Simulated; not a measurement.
# CH6Si: reaction (reductive elimination)

How high is the barrier for the reaction (reductive elimination)? Relax the two ends, then run a nudged elastic band between them. Meant to form: H2–H3; to break: Si1–H2, Si1–H3. The start is a guess near the saddle point, from which both ends are pulled out.

Program: an electronic-structure code. Level of theory: RKS BHLYP/def2-mTZVP. These are calculated values, not measurements.

### 1 Starting point

Bond lengths: Si1–H2 1.660 Å, Si1–H3 1.660 Å, Si1–C4 1.869 Å, C4–H5 1.110 Å, C4–H6 1.110 Å, C4–H7 1.110 Å, Si1–H8 1.459 Å. Angles: H2–Si1–H3 35.4°, H2–Si1–C4 123.4°, H2–Si1–H8 123.4°, H3–Si1–C4 123.4°, H3–Si1–H8 123.4°, C4–Si1–H8 109.5°, Si1–C4–H5 109.5°, Si1–C4–H6 109.5°, Si1–C4–H7 109.5°, H5–C4–H6 109.4°, H5–C4–H7 109.4°, H6–C4–H7 109.4°.

Structure file:

```xyz
8

Si    0.0000    0.0000    0.0000
H     0.9994    0.0000    1.3254
H     1.5827    0.0000    0.5009
C    -0.8808    1.5259   -0.6227
H    -1.9334    1.2723   -0.8671
H    -0.8624    2.3106    0.1622
H    -0.3704    1.9025   -1.5336
H    -0.6877   -1.1914   -0.4862
```

### 2 A restrained relaxation towards end A

Springs on the bonds that form and break draw the guess towards this end; the thresholds are loose.

input.yaml

```yaml
crystal:
  periodic: [false, false, false]
  atoms:
    - { symbol: Si, position_ang: [0.0, 0.0, 0.0] }
    - { symbol: H, position_ang: [0.9994, 0.0, 1.3254] }
    - { symbol: H, position_ang: [1.5827, 0.0, 0.5009] }
    - { symbol: C, position_ang: [-0.8808, 1.5259, -0.6227] }
    - { symbol: H, position_ang: [-1.9334, 1.2723, -0.8671] }
    - { symbol: H, position_ang: [-0.8624, 2.3106, 0.1622] }
    - { symbol: H, position_ang: [-0.3704, 1.9025, -1.5336] }
    - { symbol: H, position_ang: [-0.6877, -1.1914, -0.4862] }
basis:
  gaussian: { orbitals: def2-mTZVP }
hamiltonian:
  xc: { name: BHLYP }
relax:
  f_tol: 0.15
  max_steps: 25
  restrain:
    - { distance: [1, 2], at: 1.86, k: 30.0 }
    - { distance: [0, 1], at: 1.46, k: 30.0 }
    - { distance: [0, 2], at: 1.46, k: 30.0 }
```

On the command line:

```console
$ dft run input.yaml --threads 1 --pin off --max-ram 2048MiB --backend cpu --events-out ev --progress --plain --runs-dir out
```

Output:

```text
Warning: RAYON_NUM_THREADS=1 ignored (pool sized by the plan → 1); use --threads N
The last accepted step is kept in <dir> (removed where the run ends without a failure and the disk answers)
Engine: dft, x86_64-unknown-linux-gnu
Functional definition: BHLYP
  parameter a = 0.5
  exchange = (1 - a)*b88_x + a*exact_x
  correlation = lyp_c
622 factors; integrals over basis functions are off by at most 8.0e-4 eV
mean field evaluation 1: about -9004.8407 eV, gradient 3.7e1 eV
mean field evaluation 2: about -9005.2054 eV, gradient 3.2e1 eV
mean field evaluation 4: about -9007.9154 eV, gradient 5.6e-1 eV
mean field evaluation 8: about -9007.9157 eV, gradient 3.7e-3 eV
mean field -9007.91571331 eV, -331.0347966797 hartree, gradient 4.0e-5 eV, S^2 0.000000; 0 other end points of the search recorded, 0 dependent functions left out
the calculation of the forces begins
reference -9007.91588336 eV, -331.0348029289 hartree; 13, 13 occupied and 46, 46 virtual orbitals, 622 factors
relax step   1: F+E_penalty+E_count = -9007.91571331 eV  Δ(F+E_penalty+E_count) = +0.000e0 eV  max|allowed force component| = 3.246e0 eV/Å  E_restraint = 12.03849542 eV  max|allowed force component, restraints' pulls added| = 2.588e1 eV/Å  Δτ_max = 0.0000 Å  (22 SCF iters, accepted)
  distance H 1 - H 2 = 1.0100 Å
  distance Si 0 - H 1 = 1.6600 Å
  distance Si 0 - H 2 = 1.6601 Å
these checks for a lower state are left out or cut short: starts, cluster_reference, orbital_swaps, neighbouring_geometries, increment
622 factors; integrals over basis functions are off by at most 6.3e-4 eV
mean field evaluation 16: about -9009.4061 eV, gradient 4.2e-1 eV
mean field -9009.40815861 eV, -331.0896430327 hartree, gradient 2.4e-5 eV, S^2 0.000000; 0 other end points of the search recorded, 0 dependent functions left out
the calculation of the forces begins
reference -9009.40833238 eV, -331.0896494187 hartree; 13, 13 occupied and 46, 46 virtual orbitals, 622 factors
relax step   2: F+E_penalty+E_count = -9009.40815861 eV  Δ(F+E_penalty+E_count) = -1.492e0 eV  max|allowed force component| = 3.254e0 eV/Å  E_restraint = 4.00469221 eV  max|allowed force component, restraints' pulls added| = 1.569e1 eV/Å  Δτ_max = 0.1950 Å  (26 SCF iters, accepted)
  distance H 1 - H 2 = 1.3798 Å
  distance Si 0 - H 1 = 1.5945 Å
  distance Si 0 - H 2 = 1.5952 Å
these checks for a lower state are left out or cut short: starts, cluster_reference, orbital_swaps, neighbouring_geometries, increment
622 factors; integrals over basis functions are off by at most 7.1e-4 eV
mean field -9010.69794725 eV, -331.1370418912 hartree, gradient 2.2e-5 eV, S^2 0.000000; 0 other end points of the search recorded, 0 dependent functions left out
the calculation of the forces begins
reference -9010.69811673 eV, -331.1370481194 hartree; 13, 13 occupied and 46, 46 virtual orbitals, 622 factors
relax step   3: F+E_penalty+E_count = -9010.69794725 eV  Δ(F+E_penalty+E_count) = -1.290e0 eV  max|allowed force component| = 2.281e0 eV/Å  E_restraint = 0.38280413 eV  max|allowed force component, restraints' pulls added| = 5.367e0 eV/Å  Δτ_max = 0.1948 Å  (24 SCF iters, accepted)
  distance H 1 - H 2 = 1.7331 Å
  distance Si 0 - H 1 = 1.5287 Å
  distance Si 0 - H 2 = 1.5286 Å
these checks for a lower state are left out or cut short: starts, cluster_reference, orbital_swaps, neighbouring_geometries, increment
622 factors; integrals over basis functions are off by at most 7.0e-4 eV
mean field evaluation 32: about -9011.4574 eV, gradient 5.4e-5 eV
mean field -9011.45735171 eV, -331.1649494901 hartree, gradient 5.4e-5 eV, S^2 0.000000; 0 other end points of the search recorded, 0 dependent functions left out
the calculation of the forces begins
reference -9011.45751820 eV, -331.1649556085 hartree; 13, 13 occupied and 46, 46 virtual orbitals, 622 factors
relax step   4: F+E_penalty+E_count = -9011.45735171 eV  Δ(F+E_penalty+E_count) = -7.594e-1 eV  max|allowed force component| = 1.504e0 eV/Å  E_restraint = 0.02454515 eV  max|allowed force component, restraints' pulls added| = 7.266e-1 eV/Å  Δτ_max = 0.1970 Å  (22 SCF iters, accepted)
  distance H 1 - H 2 = 1.8999 Å
  distance Si 0 - H 1 = 1.4653 Å
  distance Si 0 - H 2 = 1.4643 Å
these checks for a lower state are left out or cut short: starts, cluster_reference, orbital_swaps, neighbouring_geometries, increment
622 factors; integrals over basis functions are off by at most 7.1e-4 eV
mean field -9011.56801664 eV, -331.1690163514 hartree, gradient 2.4e-5 eV, S^2 0.000000; 0 other end points of the search recorded, 0 dependent functions left out
the calculation of the forces begins
reference -9011.56818090 eV, -331.1690223879 hartree; 13, 13 occupied and 46, 46 virtual orbitals, 622 factors
relax step   5: F+E_penalty+E_count = -9011.56801664 eV  Δ(F+E_penalty+E_count) = -1.107e-1 eV  max|allowed force component| = 1.361e0 eV/Å  E_restraint = 0.06440797 eV  max|allowed force component, restraints' pulls added| = 3.123e-1 eV/Å  Δτ_max = 0.2000 Å  (23 SCF iters, accepted)
  distance H 1 - H 2 = 1.9205 Å
  distance Si 0 - H 1 = 1.4424 Å
  distance Si 0 - H 2 = 1.4420 Å
these checks for a lower state are left out or cut short: starts, cluster_reference, orbital_swaps, neighbouring_geometries, increment
622 factors; integrals over basis functions are off by at most 7.1e-4 eV
mean field -9011.57824892 eV, -331.1693923806 hartree, gradient 1.8e-5 eV, S^2 0.000000; 0 other end points of the search recorded, 0 dependent functions left out
the calculation of the forces begins
reference -9011.57841370 eV, -331.1693984361 hartree; 13, 13 occupied and 46, 46 virtual orbitals, 622 factors
relax step   6: F+E_penalty+E_count = -9011.57824892 eV  Δ(F+E_penalty+E_count) = -1.023e-2 eV  max|allowed force component| = 1.343e0 eV/Å  E_restraint = 0.06228769 eV  max|allowed force component, restraints' pulls added| = 8.582e-2 eV/Å  Δτ_max = 0.0666 Å  (21 SCF iters, accepted)
  distance H 1 - H 2 = 1.9216 Å
  distance Si 0 - H 1 = 1.4470 Å
  distance Si 0 - H 2 = 1.4465 Å
622 factors; integrals over basis functions are off by at most 7.1e-4 eV
mean field -9011.57824892 eV, -331.1693923806 hartree, gradient 1.8e-5 eV, S^2 0.000000; 1 other end points of the search recorded, 0 dependent functions left out
the calculation of the forces begins
reference -9011.57841370 eV, -331.1693984361 hartree; 13, 13 occupied and 46, 46 virtual orbitals, 622 factors
Total energy: -9011.57841370 eV, -331.1693984361 hartree
Atom 0 at     0.128565     0.027649     0.074434 Å, force     0.479877    -0.070459     0.411729 eV/Å
Atom 1 at     0.287474    -0.074770     1.508997 Å, force    -1.283023    -0.152078     0.937734 eV/Å
Atom 2 at     1.571666     0.124656     0.093442 Å, force     0.816848     0.186005    -1.343385 eV/Å
Atom 3 at    -0.801304     1.516093    -0.562816 Å, force     0.022861    -0.085821    -0.024186 eV/Å
Atom 4 at    -1.866613     1.323061    -0.548072 Å, force    -0.056325     0.055775     0.005209 eV/Å
Atom 5 at    -0.609214     2.399864     0.031355 Å, force     0.022124     0.007182     0.022577 eV/Å
Atom 6 at    -0.522073     1.733493    -1.586873 Å, force    -0.017024     0.015891    -0.019520 eV/Å
Atom 7 at    -0.341102    -1.230146    -0.531568 Å, force     0.014663     0.043504     0.009841 eV/Å
Dipole moment:    -0.163563     0.133496    -0.129020 e Å
```

Wall time 15 s (1 thread of Intel Xeon Platinum 8175M at 2.50GHz (Skylake/Cascade Lake), shared host); peak memory 0.13 GiB.

The steps of the relaxation:

| step | energy from step 1 (eV) | largest force component (eV/Å) |
| --- | --- | --- |
| 1 | 0.0000 | 3.2465 |
| 2 | -1.4924 | 3.2541 |
| 3 | -2.7822 | 2.2809 |
| 4 | -3.5416 | 1.5040 |
| 5 | -3.6523 | 1.3607 |
| 6 | -3.6625 | 1.3434 |

Step 1 is the start. Energies and forces in the table leave out the springs, which the log lists apart; the run stops on the force with the springs' pull added.

After: Bond lengths: Si1–H2 1.447 Å, Si1–H3 1.446 Å, Si1–C4 1.867 Å, C4–H5 1.083 Å, C4–H6 1.082 Å, C4–H7 1.083 Å, Si1–H8 1.473 Å. Angles: H2–Si1–H3 83.2°, H2–Si1–C4 116.7°, H2–Si1–H8 112.5°, H3–Si1–C4 116.6°, H3–Si1–H8 112.4°, C4–Si1–H8 112.4°, Si1–C4–H5 110.1°, Si1–C4–H6 112.0°, Si1–C4–H7 110.7°, H5–C4–H6 108.2°, H5–C4–H7 107.6°, H6–C4–H7 108.0°.

### 3 End point A

It starts where the restrained run ended.

input.yaml

```yaml
crystal:
  periodic: [false, false, false]
  atoms:
    - { symbol: Si, position_ang: [0.128565, 0.027649, 0.074434] }
    - { symbol: H, position_ang: [0.287474, -0.07477, 1.508997] }
    - { symbol: H, position_ang: [1.571666, 0.124656, 0.093442] }
    - { symbol: C, position_ang: [-0.801304, 1.516093, -0.562816] }
    - { symbol: H, position_ang: [-1.866613, 1.323061, -0.548072] }
    - { symbol: H, position_ang: [-0.609214, 2.399864, 0.031355] }
    - { symbol: H, position_ang: [-0.522073, 1.733493, -1.586873] }
    - { symbol: H, position_ang: [-0.341102, -1.230146, -0.531568] }
basis:
  gaussian: { orbitals: def2-mTZVP }
hamiltonian:
  xc: { name: BHLYP }
relax:
  f_tol: 0.03
  max_steps: 50
```

On the command line:

```console
$ dft run input.yaml --threads 1 --pin off --max-ram 2048MiB --backend cpu --events-out ev --progress --plain --runs-dir out
```

Output (excerpt; [...] marks lines left out):

```text
Warning: RAYON_NUM_THREADS=1 ignored (pool sized by the plan → 1); use --threads N
[...]
[... 1 set-up line as earlier in the session ...]
[...]
622 factors; integrals over basis functions are off by at most 7.1e-4 eV
[...]
mean field -9011.57824962 eV, -331.1693924063 hartree, gradient 4.3e-5 eV, S^2 0.000000; 0 other end points of the search recorded, 0 dependent functions left out
[...]
reference -9011.57841500 eV, -331.1693984838 hartree; 13, 13 occupied and 46, 46 virtual orbitals, 622 factors
[...]
Atom 3 at    -0.774003     1.496890    -0.540230 Å, force    -0.001253     0.002819    -0.000239 eV/Å
Atom 4 at    -1.840593     1.364791    -0.397338 Å, force     0.002312    -0.000025     0.000055 eV/Å
Atom 5 at    -0.486400     2.414828    -0.040035 Å, force    -0.000578    -0.001543    -0.001798 eV/Å
Atom 6 at    -0.598476     1.631801    -1.601573 Å, force    -0.000806    -0.000854     0.001668 eV/Å
Atom 7 at    -0.218947    -1.210413    -0.556389 Å, force     0.000074     0.000575    -0.000302 eV/Å
Dipole moment:    -0.074132     0.112903    -0.051393 e Å
```

It took 18 s on 1 thread of Intel Xeon Platinum 8175M at 2.50GHz (Skylake/Cascade Lake), shared host; peak memory 0.13 GiB.

Step by step:

| step | energy from step 1 (eV) | largest force component (eV/Å) |
| --- | --- | --- |
| 1 | 0.0000 | 1.3434 |
| 2 | -0.3960 | 0.3490 |
| 3x | -0.3429 | 0.8208 |
| 4 | -0.4327 | 0.0992 |
| 5 | -0.4367 | 0.0188 |
| 6 | -0.4372 | 0.0627 |
| 7x | -0.4365 | 0.1808 |
| 8 | -0.4374 | 0.0028 |

Step 1 is the start. 2 steps were tried and not accepted (marked x).

After: Bond lengths: Si1–H2 1.475 Å, Si1–H3 1.475 Å, Si1–C4 1.873 Å, C4–H5 1.084 Å, C4–H6 1.084 Å, C4–H7 1.084 Å, Si1–H8 1.475 Å. Angles: H2–Si1–H3 108.2°, H2–Si1–C4 110.7°, H2–Si1–H8 108.2°, H3–Si1–C4 110.7°, H3–Si1–H8 108.2°, C4–Si1–H8 110.7°, Si1–C4–H5 111.2°, Si1–C4–H6 111.2°, Si1–C4–H7 111.2°, H5–C4–H6 107.7°, H5–C4–H7 107.7°, H6–C4–H7 107.7°.

### 4 Pulling towards end B

Springs on the bonds that form and break draw the guess towards this end; the thresholds are loose.

input.yaml

```yaml
crystal:
  periodic: [false, false, false]
  atoms:
    - { symbol: Si, position_ang: [0.0, 0.0, 0.0] }
    - { symbol: H, position_ang: [0.9994, 0.0, 1.3254] }
    - { symbol: H, position_ang: [1.5827, 0.0, 0.5009] }
    - { symbol: C, position_ang: [-0.8808, 1.5259, -0.6227] }
    - { symbol: H, position_ang: [-1.9334, 1.2723, -0.8671] }
    - { symbol: H, position_ang: [-0.8624, 2.3106, 0.1622] }
    - { symbol: H, position_ang: [-0.3704, 1.9025, -1.5336] }
    - { symbol: H, position_ang: [-0.6877, -1.1914, -0.4862] }
basis:
  gaussian: { orbitals: def2-mTZVP }
hamiltonian:
  xc: { name: BHLYP }
relax:
  f_tol: 0.15
  max_steps: 25
  restrain:
    - { distance: [1, 2], at: 0.66, k: 30.0 }
    - { distance: [0, 1], at: 2.66, k: 30.0 }
    - { distance: [0, 2], at: 2.66, k: 30.0 }
```

On the command line:

```console
$ dft run input.yaml --threads 1 --pin off --max-ram 2048MiB --backend cpu --events-out ev --progress --plain --runs-dir out
```

Output (excerpt; [...] marks lines left out):

```text
Warning: RAYON_NUM_THREADS=1 ignored (pool sized by the plan → 1); use --threads N
[...]
[... 1 set-up line as earlier in the session ...]
[...]
622 factors; integrals over basis functions are off by at most 8.0e-4 eV
[...]
mean field -9007.91571331 eV, -331.0347966797 hartree, gradient 4.0e-5 eV, S^2 0.000000; 0 other end points of the search recorded, 0 dependent functions left out
[...]
reference -9007.91588336 eV, -331.0348029289 hartree; 13, 13 occupied and 46, 46 virtual orbitals, 622 factors
[...]
relax step  10: F+E_penalty+E_count = -9009.22765515 eV  Δ(F+E_penalty+E_count) = -1.481e-2 eV  max|allowed force component| = 1.314e0 eV/Å  E_restraint = 0.03135914 eV  max|allowed force component, restraints' pulls added| = 4.088e-1 eV/Å  Δτ_max = 0.2000 Å  (27 SCF iters, accepted)
  distance H 1 - H 2 = 0.7053 Å
  distance Si 0 - H 1 = 2.6576 Å
  distance Si 0 - H 2 = 2.6657 Å
[...]
```

[end of part 1 of 4]
